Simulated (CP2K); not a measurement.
**H2CO (formaldehyde): MP2/def2-TZVPP**

Aim: the energy change on altering one bond length of H2CO (formaldehyde) at MP2/def2-TZVPP, from 2 runs. 

Program for the calculation: CP2K 2026.2.

1 further run of the same task is left out (set aside as unsound or not needed).

## Step 1: Starting point

The species is H2CO (4 atoms), meant as a singlet with charge 0. SMILES: `C=O`. Geometry: relaxed at PBE0-D4/def2-TZVP.

Bond lengths: C1–O2 1.195 Å, C1–H3 1.109 Å, C1–H4 1.109 Å. Angles: O2–C1–H3 122.0°, O2–C1–H4 122.0°, H3–C1–H4 116.0°.

## Step 2: A single-point energy at MP2/def2-TZVPP

The input, run.inp:

```
&GLOBAL
  PROJECT_NAME run
  RUN_TYPE ENERGY
  PRINT_LEVEL MEDIUM
&END GLOBAL
&FORCE_EVAL
  METHOD QS
  &DFT
    BASIS_SET_FILE_NAME ./def2_tzvpp.basis
    POTENTIAL_FILE_NAME POTENTIAL
    CHARGE 0
    MULTIPLICITY 1
    # Quickstep
    &QS
      METHOD GAPW
      EPS_DEFAULT 1.0E-10
    &END QS
    &MGRID
      CUTOFF 280
      REL_CUTOFF 50
      NGRIDS 4
    &END MGRID
    # cluster boundary conditions
    &POISSON
      PERIODIC NONE
      POISSON_SOLVER MULTIPOLE
    &END POISSON
    &SCF
      SCF_GUESS ATOMIC
      EPS_SCF 1.0E-07
      MAX_SCF 100
      ADDED_MOS 10
      &DIAGONALIZATION
        ALGORITHM STANDARD
      &END DIAGONALIZATION
      &MIXING
        METHOD DIRECT_P_MIXING
        ALPHA 0.4
      &END MIXING
    &END SCF
    &XC
      &XC_FUNCTIONAL NONE
      &END XC_FUNCTIONAL
      # exact exchange
      &HF
        FRACTION 1
        &SCREENING
          EPS_SCHWARZ 1.0E-10
          SCREEN_ON_INITIAL_P F
        &END SCREENING
        &INTERACTION_POTENTIAL
          POTENTIAL_TYPE COULOMB
        &END INTERACTION_POTENTIAL
        &MEMORY
          MAX_MEMORY 1050
        &END MEMORY
      &END HF
      &WF_CORRELATION
        &MP2
          METHOD DIRECT_CANONICAL
        &END MP2
        MEMORY 900
      &END WF_CORRELATION
    &END XC
    # extra output
    &PRINT
      &MOMENTS
        PERIODIC F
        REFERENCE COM
        MAX_MOMENT 1
      &END MOMENTS
      &MO ON
        ENERGIES T
        OCCUPATION_NUMBERS T
        NDIGITS 6
        &EACH
          QS_SCF 0
        &END EACH
        ADD_LAST NUMERIC
      &END MO
      &LOWDIN ON
      &END LOWDIN
      &HIRSHFELD OFF
      &END HIRSHFELD
    &END PRINT
  &END DFT
  # atoms, cell and kinds
  &SUBSYS
    &CELL
      ABC [angstrom] 8.2 8.7 8.6
      PERIODIC NONE
    &END CELL
    &COORD
      UNIT bohr
      C     -0.0052912    -0.0041574    -0.0062361
      O      1.3076905     1.0287669     1.5142375
      H     -1.0295228     1.0576797    -1.4938285
      H     -0.2726875    -2.0822892    -0.0141729
    &END COORD
    &TOPOLOGY
      &CENTER_COORDINATES
      &END CENTER_COORDINATES
    &END TOPOLOGY
    &KIND C
      BASIS_SET def2-TZVPP
      POTENTIAL ALL
      LEBEDEV_GRID 194
      RADIAL_GRID 100
    &END KIND
    &KIND O
      BASIS_SET def2-TZVPP
      POTENTIAL ALL
      LEBEDEV_GRID 194
      RADIAL_GRID 100
    &END KIND
    &KIND H
      BASIS_SET def2-TZVPP
      POTENTIAL ALL
      LEBEDEV_GRID 194
      RADIAL_GRID 100
    &END KIND
  &END SUBSYS
&END FORCE_EVAL
```

Launch:

```console
OMP_NUM_THREADS=1 cp2k.psmp -i run.inp -o run.out
```

The log of the run:

```text
CP2K| version string:                                       CP2K version 2026.2
 CP2K| Input file name                                                   run.inp

 GLOBAL| Basis set file name                                  ./def2_tzvpp.basis
 GLOBAL| Potential file name                                           POTENTIAL
 GLOBAL| Coordinate file name                                      __STD_INPUT__
 GLOBAL| Method name                                                        CP2K
 GLOBAL| Project name                                                        run
 GLOBAL| Run type                                                         ENERGY
 GLOBAL| FFT library                                                       FFTW3
 GLOBAL| Diagonalization library                                       ScaLAPACK
 GLOBAL| Global print level                                               MEDIUM
 GLOBAL| Total number of message passing processes                             1
 GLOBAL| Number of threads for this process                                    1
 GLOBAL| CPU model name                          Intel(R) Xeon(R) Platinum 8488C

 CELL| Volume [angstrom^3]:                                           613.524000
 CELL| Vector a [angstrom]:       8.200     0.000     0.000   |a| =     8.200000
 CELL| Vector b [angstrom]:       0.000     8.700     0.000   |b| =     8.700000
 CELL| Vector c [angstrom]:       0.000     0.000     8.600   |c| =     8.600000
 CELL| Angle (b,c), alpha [degree]:                                    90.000000
 CELL| Angle (a,c), beta  [degree]:                                    90.000000
 CELL| Angle (a,b), gamma [degree]:                                    90.000000
 CELL| Numerically orthorhombic:                                             YES
 CELL| Periodicity                                                          NONE

 GENERATE|  Preliminary Number of Bonds generated:                             0
 GENERATE|  Achieved consistency in connectivity generation.

 PW_GRID| Information for grid number                                          1
 PW_GRID| Cutoff [a.u.]                                                     42.1
 PW_GRID| spherical cutoff:                                                   NO
 PW_GRID|   Bounds   1              0      49                Points:          50
 PW_GRID|   Bounds   2              0      49                Points:          50
 PW_GRID|   Bounds   3              0      49                Points:          50
 PW_GRID| Volume element (a.u.^3)  0.3312E-01     Volume (a.u.^3)      4140.2652
 PW_GRID| Grid span                                                    HALFSPACE

 DFT| Spin restricted Kohn-Sham (RKS) calculation                            RKS
 DFT| Multiplicity                                                             1
 DFT| Number of spin states                                                    1
 DFT| Charge                                                                   0
 DFT| Self-interaction correction (SIC)                                       NO
 DFT| Cutoffs: density                                              1.000000E-10
 DFT|          gradient                                             1.000000E-10
 DFT|          tau                                                  1.000000E-10
 DFT|          cutoff_smoothing_range                               0.000000E+00
 DFT| XC density smoothing                                                  NONE
 DFT| XC derivatives                                                          PW

 FUNCTIONAL| NO EXCHANGE-CORRELATION FUNCTIONAL USED.

 QS| Method:                                                                GAPW
 QS| Density plane wave grid type                        NON-SPHERICAL FULLSPACE
 QS| Number of grid levels:                                                    4
 QS| Density cutoff [a.u.]:                                                140.0
 QS| Multi grid cutoff [a.u.]: 1) grid level                               140.0
 QS|                           2) grid level                                46.7
 QS|                           3) grid level                                15.6
 QS|                           4) grid level                                 5.2
 QS| Grid level progression factor:                                          3.0
 QS| Relative density cutoff [a.u.]:                                        25.0
 QS| Interaction thresholds: eps_pgf_orb:                                1.0E-05
 QS|                         eps_filter_matrix:                          0.0E+00
 QS|                         eps_core_charge:                            1.0E-12
 QS|                         eps_rho_gspace:                             1.0E-10
 QS|                         eps_rho_rspace:                             1.0E-10
 QS|                         eps_gvg_rspace:                             1.0E-05
 QS|                         eps_ppl:                                    1.0E-02
 QS|                         eps_ppnl:                                   1.0E-07
 QS| GAPW|      One center basis from orbital basis primitives
 QS| GAPW|                   eps_fit:                                    1.0E-04
 QS| GAPW|                   eps_iso:                                    1.0E-12
 QS| GAPW|                   eps_svd:                                    1.0E-08
 QS| GAPW|                   eps_cpc:                                    1.0E-10
 QS| GAPW|   atom-r-grid: quadrature:                                     GC_LOG
 QS| GAPW|      atom-s-grid:  max l :                                          6
 QS| GAPW|      max_l_rho0 :                                                   2

 ATOMIC KIND INFORMATION
[... 188 lines left out ...]
  Step     Update method      Time    Convergence         Total energy    Change
[... 1 line left out ...]
  Decoupling Energy:                                               0.0000023972
[... 2 lines left out ...]
  Decoupling Energy:                                               0.0002506989
[... 1 line left out ...]
  Decoupling Energy:                                               0.0004294059
[... 1 line left out ...]
  Decoupling Energy:                                               0.0005077560
[... 1 line left out ...]
  Decoupling Energy:                                               0.0005405150
[... 1 line left out ...]
  Decoupling Energy:                                               0.0005346573
[... 1 line left out ...]
  Decoupling Energy:                                               0.0005331486
[... 1 line left out ...]
  Decoupling Energy:                                               0.0005301786
[... 1 line left out ...]
  Decoupling Energy:                                               0.0005311079
[... 1 line left out ...]
  Decoupling Energy:                                               0.0005277023
[... 1 line left out ...]
  Decoupling Energy:                                               0.0005270640
[... 1 line left out ...]
  Decoupling Energy:                                               0.0005270215
[... 1 line left out ...]
  Decoupling Energy:                                               0.0005269469
[... 1 line left out ...]
  Decoupling Energy:                                               0.0005269492
[... 1 line left out ...]
  Decoupling Energy:                                               0.0005269466
[... 1 line left out ...]
  Decoupling Energy:                                               0.0005269464
[... 1 line left out ...]
  Decoupling Energy:                                               0.0005269471
[... 2 lines left out ...]
  *** SCF run converged in    17 steps ***

  Electronic density on regular grids:        -11.5792937003        4.4207062997
  Core density on regular grids:               16.0000000000        0.0000000000
  Hard and soft densities (Lebedev):          -30.6409477295      -26.2202426670
  Total Rho_soft + Rho1_hard - Rho1_soft      -15.9999987628
  Total charge density (r-space):               0.0000012372
  Total Rho_soft + Rho0_soft (g-space):         0.0000011972

  Overlap energy of the core charge distribution:               0.00000381519918
  Self energy of the core charge distribution:               -104.84381476465852
  Core Hamiltonian energy:                                    -12.96367592593729
  Hartree energy:                                              31.35549137278283
  Exchange-correlation energy:                                  0.00000000000000
  Hartree-Fock Exchange energy:                               -14.09584172049732

  GAPW| Exc from hard and soft atomic rho1:                     0.00000000000000
  GAPW| local Eh = 1 center integrals:                        -13.36974362862155

  Total energy:                                              -113.91758085173265

 MO| EIGENVALUES AND OCCUPATION NUMBERS
 MO|
 MO|  Index      Eigenvalue [a.u.]        Eigenvalue [eV]             Occupation
 MO|      1             -20.574680            -559.865523               2.000000
 MO|      2             -11.339707            -308.569117               2.000000
 MO|      3              -1.411890             -38.419482               2.000000
[... 14 lines of this table left out ...]
 MO|     18               0.621936              16.923738               0.000000
 MO| Sum:                                                              16.000000
 MO| E(Fermi):           -0.440614 a.u.        -11.989722 eV
 MO| Band gap:            0.552951 a.u.         15.046575 eV

 !-----------------------------------------------------------------------------!
                     Mulliken Population Analysis

 #  Atom  Element  Kind  Atomic population                           Net charge
       1     C        1          5.721520                              0.278480
       2     O        2          8.378485                             -0.378485
       3     H        3          0.950156                              0.049844
       4     H        3          0.949839                              0.050161
 # Total charge                             16.000000                 -0.000000

 !-----------------------------------------------------------------------------!

 LOWDIN POPULATION ANALYSIS

 #  Atom  Element  Kind  Atomic population                           Net charge
       1     C        1          6.067891                             -0.067891
       2     O        2          7.906117                              0.093883
       3     H        3          1.013064                             -0.013064
       4     H        3          1.012928                             -0.012928
 # Total charge                             16.000000                 -0.000000

 ELECTRIC/MAGNETIC MOMENTS
  Reference Point [Bohr]              8.25976830      9.24473576      8.86936568
  Charges
    Electronic=    -16.00000000    Core=    16.00000000    Total=    -0.00000000
  Dipoles are based on the traditional operator.
  Dipole moment [Debye]
    X= -0.1608901E+01 Y= -0.1265331E+01 Z= -0.1859027E+01  Total=      2.7650691

 MP2 section
 -----------

  Used number of processes per group:                                          1
  Maximum allowed memory usage per MPI process:                       900.00 MiB
  Available memory per MPI process for MP2:                           507.00 MiB

  Canonical Direct Methods:
  Maximum used batch size:                                                     8
  Number of integral recomputations:                                           1

  Total MP2 Time=                                                       1.591357
  MP2 Coulomb Energy =                                         -0.33184087182815
  MP2 Exchange Energy =                                         0.23376417654934
  MP2 Energy SO component (singlet) =                          -0.33184087182815
  MP2 Energy SS component (triplet) =                          -0.09807669527881
  Scaling factor SO                 =                           1.00000000000000
  Scaling factor SS                 =                           1.00000000000000
  Second order perturbation energy  =                          -0.42991756710696

 ENERGY| Total FORCE_EVAL ( QS ) energy [hartree]           -114.347498418839606

 MEMORY| Estimated peak process memory [MiB]                                 507

 -------------------------------------------------------------------------------
 ----                             MULTIGRID INFO                            ----
 -------------------------------------------------------------------------------
 count for grid        1:           7903          cutoff [a.u.]          140.00
 count for grid        2:           1710          cutoff [a.u.]           46.67
 count for grid        3:            458          cutoff [a.u.]           15.56
 count for grid        4:             67          cutoff [a.u.]            5.19
 total gridlevel count  :          10138

 -------------------------------------------------------------------------------
 -                                                                             -
 -                                T I M I N G                                  -
 -                                                                             -
 -------------------------------------------------------------------------------
 SUBROUTINE                       CALLS  ASD         SELF TIME        TOTAL TIME
                                MAXIMUM       AVERAGE  MAXIMUM  AVERAGE  MAXIMUM
 CP2K                                 1  1.0    0.013    0.013   11.505   11.505
 qs_energies                          1  2.0    0.000    0.000   11.261   11.261
 scf_env_do_scf                       1  3.0    0.000    0.000    9.530    9.530
 scf_env_do_scf_inner_loop           17  4.0    0.002    0.002    9.530    9.530
 qs_ks_update_qs_env                 17  5.0    0.000    0.000    8.336    8.336
 rebuild_ks_matrix                   17  6.0    0.000    0.000    8.335    8.335
 qs_ks_build_kohn_sham_matrix        17  7.0    0.003    0.003    8.335    8.335
 hfx_ks_matrix                       17  8.0    0.001    0.001    5.800    5.800
 integrate_four_center               17  9.0    0.006    0.006    5.798    5.798
 integrate_four_center_main          17 10.0    0.002    0.002    3.416    3.416
 integrate_four_center_bin           17 11.0    3.414    3.414    3.414    3.414
 fft_wrap_pw1pw2                    192  9.3    0.002    0.002    1.749    1.749
 fft_wrap_pw1pw2_140                 87 10.2    0.061    0.061    1.610    1.610
 mp2_main                             1  3.0    0.000    0.000    1.595    1.595
 mp2_direct_energy                    1  4.0    0.000    0.000    1.591    1.591
 -------------------------------------------------------------------------------

 -------------------------------------------------------------------------------
```

It took 13 s on 1 thread of Intel Xeon Platinum 8488C (Sapphire Rapids), shared host; peak memory 0.49 GiB.

[end of part 1 of 2]
